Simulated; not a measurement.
Program: an electronic-structure code.

input.yaml

```yaml
crystal:
  periodic: [false, false, false]
  atoms:
    - { symbol: B, position_ang: [-0.009794, 0.46248, 0.023756] }
    - { symbol: F, position_ang: [-0.019926, 0.92921, 1.255583] }
    - { symbol: H, position_ang: [1.062764, 0.302097, -0.511531] }
    - { symbol: H, position_ang: [-1.074054, 0.235712, -0.503983] }
    - { symbol: H, position_ang: [0.082223, -2.398806, 0.660606] }
    - { symbol: H, position_ang: [0.140206, 0.56248, 0.023756] }
basis:
  gaussian: { orbitals: def2-SVP }
hamiltonian:
  xc: pbe0
neb:
  order_check: false
  images: 5
  f_tol: 0.03
  max_iterations: 3
  final_atoms:
    - { symbol: B, position_ang: [0.01440537, -0.35168977, -0.21689568] }
    - { symbol: F, position_ang: [0.00980674, -0.04674515, 1.65735395] }
    - { symbol: H, position_ang: [1.0397077, 0.21874544, -0.50216929] }
    - { symbol: H, position_ang: [-1.04500814, 0.15528381, -0.4972686] }
    - { symbol: H, position_ang: [0.05157221, -1.56257315, -0.09160895] }
    - { symbol: H, position_ang: [0.04091512, -0.93892218, 1.91478857] }
  initial_path: idpp
```

Command:

```bash
$ dft run input.yaml --threads 1 --pin off --max-ram 2048MiB --backend cpu --events-out ev --progress --plain --runs-dir out
```

Problem. What happens when this is run, and what is wrong with the input?

Solution. The last atom was typed 0.18 Å from the first. The program accepted the input, but its numbers aren't properties of this system. It did not converge within its limit.

```
WARN: NEB end point (image 0): max|allowed force component| = 1.388e3 eV/Å (the criterion of neb.relax_end_points is 1.000e-2). That is over neb.f_tol: it is no minimum, so the barrier can be far off. Relax it first
NEB end point (image 6): max|allowed force component| = 8.752e-3 eV/Å (the criterion of neb.relax_end_points is 1.000e-2)
NEB iter   1: max|band force component| = 6.948e1 eV/Å  barrier→ = 0.0000 eV  barrier← = 203.0842 eV  Δτ_max = 0.2000 Å  (180 SCF iters)
NEB iter   2: max|band force component| = 1.726e1 eV/Å  barrier→ = 0.0000 eV  barrier← = 203.0842 eV  Δτ_max = 0.2000 Å  (142 SCF iters)
NEB iter   3: max|band force component| = 8.213e0 eV/Å  barrier→ = 0.0000 eV  barrier← = 203.0842 eV  Δτ_max = 0.1883 Å  (137 SCF iters)
Error: NEB band did not converge after 3 iterations: max|band force component| = 8.21e0 eV/Å (threshold 3.0e-2); raise `neb.max_iterations` in a new run, which can start from the last band evaluated (`neb.initial_path`, with `crystal.atoms` and `neb.final_atoms` set to its first and last images), …
```

The PBE0/def2-SVP path search behind this (6 atoms in its input) lasted 5.5 s of wall time on one thread of AMD EPYC 9R45 (Zen 5), with a peak memory of 0.1 GiB. The host was shared, and the program was a development build.
